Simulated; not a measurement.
A nudged elastic band was laid between two geometries of AlH5O2 (8 atoms, charge 0, multiplicity 1).

Level of theory: RKS revPBE-D4/def2-SVPD.

```yaml
movable_images: 7
climbing_image: yes
spring: 5.0 eV/Å²
optimiser: quadratic models (default)
start_path: through a guess of the saddle point
force_threshold: 0.05 eV/Å
iteration_limit: 60
end_points: relaxed
```

Initial state:

```xyz
8
Properties=species:S:1:pos:R:3
Al 0.064 -0.102 0.248
H 0.302 -0.690 1.722
H 1.210 -0.120 -0.869
O -1.638 -0.074 -0.316
H -1.908 -0.393 -1.188
O -0.296 1.870 0.747
H -1.225 1.822 0.415
H -0.342 2.048 1.705
```

Final state:

```xyz
8
Properties=species:S:1:pos:R:3
Al -0.195 0.633 -0.312
H -0.139 -0.330 2.046
H 1.218 0.045 -0.712
O -1.689 -0.253 -0.452
H -1.738 -1.148 -0.817
O -0.283 2.299 0.170
H -1.125 2.731 0.381
H 0.119 0.384 2.161
```

(1) What changes between the two ends?

(2) Give the energies along the band, and the barrier.

(3) What is the geometry of the highest image?

(4) What are the harmonic wavenumbers there?

## Answers

(1) Bonds broken: Al1–H2, O6–H8. Bonds formed: H2–H8. AlH5O2 becomes AlH3O2 + H2.

(2) It converged. The highest image is number 4 of 0 to 8, 0.58 eV above the first end and 0.88 eV above the last; the last end lies 0.30 eV below the first. A vibrational analysis at the climbing image gives one clearly imaginary mode, 1059i cm⁻¹: a first-order saddle point. The orbitals stay closed-shell, which can raise the energy where a bond breaks towards radicals; this wasn't checked here.

```json
{"image": "0", "path coordinate (Å)": "0.00", "energy (eV)": "0.00", "Al1–H2 (Å)": "1.60", "O6–H8 (Å)": "0.98", "H2–H8 (Å)": "2.81"}
{"image": "1", "path coordinate (Å)": "0.43", "energy (eV)": "0.03", "Al1–H2 (Å)": "1.61", "O6–H8 (Å)": "0.98", "H2–H8 (Å)": "2.52"}
{"image": "2", "path coordinate (Å)": "0.86", "energy (eV)": "0.11", "Al1–H2 (Å)": "1.62", "O6–H8 (Å)": "0.98", "H2–H8 (Å)": "2.09"}
{"image": "3", "path coordinate (Å)": "1.29", "energy (eV)": "0.29", "Al1–H2 (Å)": "1.66", "O6–H8 (Å)": "1.01", "H2–H8 (Å)": "1.59"}
{"image": "4", "path coordinate (Å)": "1.71", "energy (eV)": "0.58", "Al1–H2 (Å)": "1.78", "O6–H8 (Å)": "1.24", "H2–H8 (Å)": "1.08"}
{"image": "5", "path coordinate (Å)": "2.13", "energy (eV)": "0.16", "Al1–H2 (Å)": "2.00", "O6–H8 (Å)": "1.68", "H2–H8 (Å)": "0.83"}
{"image": "6", "path coordinate (Å)": "2.55", "energy (eV)": "-0.18", "Al1–H2 (Å)": "2.28", "O6–H8 (Å)": "2.11", "H2–H8 (Å)": "0.78"}
{"image": "7", "path coordinate (Å)": "2.96", "energy (eV)": "-0.28", "Al1–H2 (Å)": "2.48", "O6–H8 (Å)": "2.47", "H2–H8 (Å)": "0.77"}
{"image": "8", "path coordinate (Å)": "3.38", "energy (eV)": "-0.30", "Al1–H2 (Å)": "2.55", "O6–H8 (Å)": "2.79", "H2–H8 (Å)": "0.77"}
```

(3) 
```xyz
8
Properties=species:S:1:pos:R:3
Al -0.085 0.198 0.020
H 0.042 0.049 1.790
H 1.247 -0.204 -0.740
O -1.702 -0.217 -0.499
H -1.891 -0.912 -1.145
O -0.213 1.971 0.724
H -1.103 2.373 0.709
H -0.128 1.103 1.605
```

(4) 1059i, 160, 272, 365, 502, 514, 593, 639, 682, 725, 802, 995, 1353, 1635, 1827, 1924, 3713, 3830 cm⁻¹.

Time of the run: 120 s on 2 threads of Arm Neoverse V1 (shared host), peak memory 0.13 GiB.
